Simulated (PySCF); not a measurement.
A species of formula C5H8O has this rotational fingerprint, computed with CAM-B3LYP/def2-SVPD in PySCF (dipole) on a GFN2-xTB geometry, gas phase:

- Rotational constants: A = 14559, B = 1485, C = 1364 MHz
- Dipole components: |μa| = 1.13 D, |μb| = 0.42 D, |μc| = 1.07 D
- Inertial defect: -4.59 u·Å²
- κ: -0.98

Question: Which candidate fits, each taken in the one conformer that was computed?
A. `C[C@@H]1CCC1=O`
B. `[CH3:1]/[CH:2]=[C:3]1\[CH2:4][C@H:5]1[OH:6]` with C4–C5–O6–H 43°
C. `[CH2:1]=[C:2]([CH:3]=[O:4])[CH2:5][CH3:6]` with C1–C2–C3–O4 -179°, C1–C2–C5–C6 -101°
D. `[O:1]=[C:2]1[CH2:3][CH2:4][CH2:5][CH2:6]1` with O1–C2–C3–C4 168°, C2–C3–C4–C5 31°, C3–C4–C5–C6 -38°, C4–C5–C6–C2 31°
E. `[CH2:1]=[CH:2]/[CH:3]=[CH:4]\[CH2:5][OH:6]` with C1–C2–C3–C4 179°, C3–C4–C5–O6 176°, C4–C5–O6–H -57°
F. `[CH3:1][O:2][C@@H:3]1[C@@H:4]2[CH2:5][C@H:6]12` with C1–O2–C3–C4 -79°

Answer: E. It is C=C/C=C\CO, a near-prolate asymmetric top. The candidates at the same level (rigid rotor, commonest isotopes):

```json
{"SMILES": "O=C1CCCC1", "A (MHz)": "6748", "B (MHz)": "3380", "C (MHz)": "2436", "μa (D)": "3.36", "μb (D)": "0.00", "μc (D)": "0.00", "Δ (u·Å²)": "-16.91", "point group": "C2", "rotor": "asymmetric top"}
{"SMILES": "C/C=C1\\C[C@H]1O", "A (MHz)": "8827", "B (MHz)": "2034", "C (MHz)": "1814", "μa (D)": "1.80", "μb (D)": "0.57", "μc (D)": "0.60", "Δ (u·Å²)": "-27.05", "point group": "C1", "rotor": "near-prolate asymmetric top"}
{"SMILES": "C=C/C=C\\CO", "A (MHz)": "14559", "B (MHz)": "1485", "C (MHz)": "1364", "μa (D)": "1.13", "μb (D)": "0.42", "μc (D)": "1.07", "Δ (u·Å²)": "-4.59", "point group": "–", "rotor": "near-prolate asymmetric top"}
{"SMILES": "C[C@@H]1CCC1=O", "A (MHz)": "4794", "B (MHz)": "3953", "C (MHz)": "2415", "μa (D)": "2.14", "μb (D)": "2.32", "μc (D)": "0.20", "Δ (u·Å²)": "-24.01", "point group": "C1", "rotor": "asymmetric top"}
{"SMILES": "CO[C@@H]1[C@@H]2C[C@@H]21", "A (MHz)": "8814", "B (MHz)": "2687", "C (MHz)": "2594", "μa (D)": "0.42", "μb (D)": "0.20", "μc (D)": "1.54", "Δ (u·Å²)": "-50.65", "point group": "C1", "rotor": "near-prolate asymmetric top"}
{"SMILES": "C=C(C=O)CC", "A (MHz)": "4188", "B (MHz)": "3479", "C (MHz)": "2139", "μa (D)": "1.54", "μb (D)": "2.61", "μc (D)": "0.27", "Δ (u·Å²)": "-29.62", "point group": "C1", "rotor": "asymmetric top"}
```

`C=C(C=O)CC` has B 134 % too high; `O=C1CCCC1` has B 128 % too high; `CO[C@@H]1[C@@H]2C[C@@H]21` has C 90 % too high; `C[C@@H]1CCC1=O` has B 166 % too high; `C/C=C1\C[C@H]1O` has A 39 % too low. No structure here is proved a minimum.

Time and hardware: 6 timed runs behind this (TDDFT CAM-B3LYP/def2-SVPD; inputs of 14 atoms) took 25 to 69 s of wall time each (median 30 s), on one thread (processor not recorded).
